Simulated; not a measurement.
Z-matrix (Å, degrees):
```
C
F 1 1.362
F 1 1.361 2 107.7
C 1 1.473 2 110.7 3 121.1
H 1 1.100 2 106.8 3 -114.5
H 4 1.080 1 119.5 2 -151.6
H 4 1.081 1 119.4 2 35.8
```

The species carries charge 0 and has multiplicity 2.

Task: List the CAM-B3LYP/def2-TZVPP orbital energies in eV. (Best estimate.)

Result: The calculation gave: α occupied: -673.89, -673.88, -283.46, -279.87, -36.46, -34.85, -23.57, -19.90, -17.29, -17.13, -16.12, -14.42, -13.47, -13.43, -12.90, -11.60, -8.78. α empty: 2.68, 3.02, 3.46, 4.13, 4.86, 5.58, 6.80, 7.08. β occupied: -673.88, -673.87, -283.48, -279.48, -36.42, -34.82, -22.93, -19.44, -17.11, -17.07, -15.93, -14.25, -13.40, -13.32, -12.85, -11.42. β empty: -1.38, 2.75, 3.17, 3.50, 4.16, 5.00, 5.66, 7.08. ⟨S²⟩ = 0.754.
